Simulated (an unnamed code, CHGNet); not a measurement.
For CdCl₂ (R-3m, No. 166), the machine-learned potential CHGNet 0.3.0 (trained on PBE and PBE+U data) gives:

| Item | Result |
|---|---|
| equilibrium lattice constant a | 3.922 Å |
| lattice parameter c | 23.535 Å |

Task: What does HSE06 (unnamed code, PAW) give for the same quantities?

Result: 
- lattice constant a: 3.883 Å (shrinks by 1.0 %)
- lattice parameter c: 19.688 Å (drops by 16 %)

Changes are worked out from the printed values.

Unless a cell is named, each level is at its own relaxed cell (CHGNet 0.3.0 34.84, HSE06 28.57 Å³/atom).

Caveats: CdCl₂ is a layered crystal, and the two cells differ mainly in the gap between layers; HSE06 was run without a dispersion correction, so its c is also too long (measured: 17.46 Å); the cell moved over 20 % in volume from its start (CHGNet 0.3.0). The unnamed code's density-functional and Hartree–Fock values are scalar-relativistic unless marked +SOC, with PAW data made under PBE.
